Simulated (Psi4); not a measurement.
# DSD-PBEP86/aug-cc-pVDZ (density fitting for correlation) run of SOF2 (thionyl fluoride)

Aim: the vertical ionisation energy of SOF2 (thionyl fluoride) at DSD-PBEP86/aug-cc-pVDZ (density fitting for correlation), from 2 runs. 

The results are computed with Psi4 1.11.

## Step 1: The molecule

SOF2 has 4 atoms, charge 0, and is taken as a singlet. SMILES: `O=S(F)F`. The coordinates come from a PBE0-D4/def2-TZVP relaxation.

Bond lengths: O1–S2 1.419 Å, S2–F3 1.588 Å, S2–F4 1.588 Å. Angles: O1–S2–F3 106.5°, O1–S2–F4 106.4°, F3–S2–F4 93.0°.

## Step 2: A single-point energy at DSD-PBEP86/aug-cc-pVDZ (density fitting for correlation)

The input, input.in:

```
memory 1.6 GB

molecule {
  0 1
  O
  S 1 1.418942
  F 2 1.587883 1 106.45498
  F 2 1.587906 1 106.44924 3 -98.30188
  symmetry c1
}

set globals {
  basis                aug-cc-pVDZ
  puream               true
  e_convergence        1e-09
  d_convergence        1e-08
  scf_type             pk
  dft_radial_points    99
  dft_spherical_points 590
  num_frozen_docc      8
}

energy("dsd-pbep86")
print_variables()
```

Command:

```sh
$ psi4 input.in input.out -n 1
```

input.out:

```text
[...]
  Running in c1 symmetry.
[...]
  Nuclear repulsion =  193.929513181049799
[...]
  Multiplicity = 1
[...]
  Nalpha       = 21
  Nbeta        = 21
[...]
    Number of basis functions: 96
[...]
   @RKS iter   1:  -671.80008010946119    6.37141e-02   6.67231e-03 DIIS/ADIIS
[...]
   @RKS iter  12:  -671.95732302052943   -3.41061e-12   5.89520e-09 DIIS
[...]
    Orbital Energies [Eh]
    ---------------------
    Doubly Occupied:
       1A    -91.173645     2A    -25.816919     3A    -25.816902
       4A    -20.126886     5A     -8.874454     6A     -6.650055
       7A     -6.650021     8A     -6.643918     9A     -1.585567
      10A     -1.525247    11A     -1.352981    12A     -0.910656
      13A     -0.754625    14A     -0.723220    15A     -0.697908
      16A     -0.643402    17A     -0.641115    18A     -0.611725
      19A     -0.548647    20A     -0.507240    21A     -0.448588
[...]
  @RKS Final Energy:  -671.95732302052943
   => Energetics <=
    Nuclear Repulsion Energy =            193.9295131810497992
    One-Electron Energy =               -1315.2090678380550344
    Two-Electron Energy =                 465.0014064478747287
    DFT Exchange-Correlation Energy =     -15.6791748113988962
    Empirical Dispersion Energy =           0.0000000000000000
    VV10 Nonlocal Energy =                  0.0000000000000000
    Total Energy =                       -671.9573230205294294
[...]
 Multipole Moments:
 ------------------------------------------------------------------------------------
     Multipole            Electronic (a.u.)      Nuclear  (a.u.)        Total (a.u.)
 ------------------------------------------------------------------------------------
 L = 1.  Multiply by 2.5417464519 to convert [e a0] to [Debye]
 Dipole X            :         -0.4318180            0.8036247            0.3718067
 Dipole Y            :         -0.3734389            0.6948361            0.3213972
 Dipole Z            :          1.5749969           -0.9763481            0.5986488
 Magnitude           :                                                    0.7745429
[...]
```

Run time: 20 s. Hardware: 1 thread of Intel Xeon Platinum 8259CL at 2.50GHz (Skylake/Cascade Lake), shared host; peak memory 0.76 GiB.

## Step 3: The doublet cation

The input, run.py:

```python
import psi4

psi4.set_memory(1600000000)
psi4.set_num_threads(1)
psi4.set_output_file('psi4.out', False)

mol = psi4.geometry("""
1 2
O      1.76198064     0.12585576    -1.92336325
S     -0.28591556    -0.80540127    -0.46430571
F     -2.12480805     1.51971775     0.00075589
F      0.64874298    -0.84017224     2.38691307
units au
symmetry c1
no_reorient
no_com
""")

options = {'reference': 'uks', 'puream': True, 'e_convergence': 1e-09, 'd_convergence': 1e-08, 'scf_type': 'pk', 'dft_radial_points': 99, 'dft_spherical_points': 590, 'num_frozen_docc': 8, 'maxiter': 100}
psi4.set_options(options)

result = psi4.energy("dsd-pbep86/aug-cc-pVDZ")
print(f'total energy {result:.8f} hartree = {result * 27.211386:.5f} eV')
```

Command:

```sh
$ python run.py
```

psi4.out:

```text
[...]
  Running in c1 symmetry.
[...]
  Nuclear repulsion =  193.929517276310008
[...]
  Multiplicity = 2
[...]
  Nalpha       = 21
  Nbeta        = 20
[...]
    Number of basis functions: 96
[...]
   @UKS iter   1:  -671.25808555352944    6.05709e-01   7.29354e-03 DIIS/ADIIS
[...]
   @UKS iter  19:  -671.51564368882134   -3.75167e-12   6.79882e-09 DIIS
[...]
   @S^2 Observed:                7.814737134E-01
[...]
    Orbital Energies [Eh]
    ---------------------
    Alpha Occupied:
       1A    -91.501521     2A    -26.113509     3A    -26.113494
       4A    -20.545354     5A     -9.202509     6A     -6.979218
       7A     -6.976102     8A     -6.972544     9A     -1.880673
      10A     -1.809952    11A     -1.748358    12A     -1.224397
      13A     -1.054134    14A     -1.046566    15A     -1.021678
      16A     -0.954952    17A     -0.930071    18A     -0.906110
      19A     -0.888729    20A     -0.867836    21A     -0.805863
    Alpha Virtual:
      22A     -0.253150    23A     -0.204105    24A     -0.129243
      25A     -0.112696    26A     -0.071145    27A     -0.068430
[...]
  @UKS Final Energy:  -671.51564368882134
   => Energetics <=
    Nuclear Repulsion Energy =            193.9295172763100084
    One-Electron Energy =               -1301.9937726124567234
    Two-Electron Energy =                 452.1074775593514232
    DFT Exchange-Correlation Energy =     -15.5588659120259880
    Empirical Dispersion Energy =           0.0000000000000000
    VV10 Nonlocal Energy =                  0.0000000000000000
    Total Energy =                       -671.5156436888213420
[...]
 Multipole Moments:
 ------------------------------------------------------------------------------------
     Multipole            Electronic (a.u.)      Nuclear  (a.u.)        Total (a.u.)
 ------------------------------------------------------------------------------------
 L = 1.  Multiply by 2.5417464519 to convert [e a0] to [Debye]
 Dipole X            :          3.6209674           -3.7633895           -0.1424221
 Dipole Y            :          4.9838911           -5.7636646           -0.7797736
 Dipole Z            :          0.7209790           -1.3267767           -0.6057977
 Magnitude           :                                                    0.9976581
[...]
```

The script printed:

```text
total energy -671.89264873 hartree = -18283.13022 eV
```

It took 35 s on 1 thread of Intel Xeon Platinum 8259CL at 2.50GHz (Skylake/Cascade Lake), shared host; peak memory 0.74 GiB.

## Step 4: Results

At DSD-PBEP86/aug-cc-pVDZ (density fitting for correlation), 8 core orbitals frozen:

| quantity | value |
| --- | --- |
| singlet SOF2: total energy | -672.35936 Eh |
| singlet SOF2: HOMO energy (SCF part's orbitals) | -12.21 eV |
| singlet SOF2: LUMO energy (SCF part's orbitals) | 0.80 eV |
| singlet SOF2: HOMO–LUMO gap (SCF part's orbitals) | 13.01 eV |
| doublet cation: total energy | -671.89265 Eh |
| doublet cation: HOMO energy (SCF part's orbitals) (highest over α and β) | -21.93 eV |
| doublet cation: LUMO energy (SCF part's orbitals) (lowest over α and β) | -11.81 eV |
| doublet cation: ⟨S²⟩ | 0.781 |
| vertical ionisation energy (to the doublet cation) | 12.700 eV |

The vertical ionisation energy comes to 12.70 eV (293 kcal/mol). The negative HOMO energy of the first species, 12.21 eV, lies 0.49 eV below that difference.
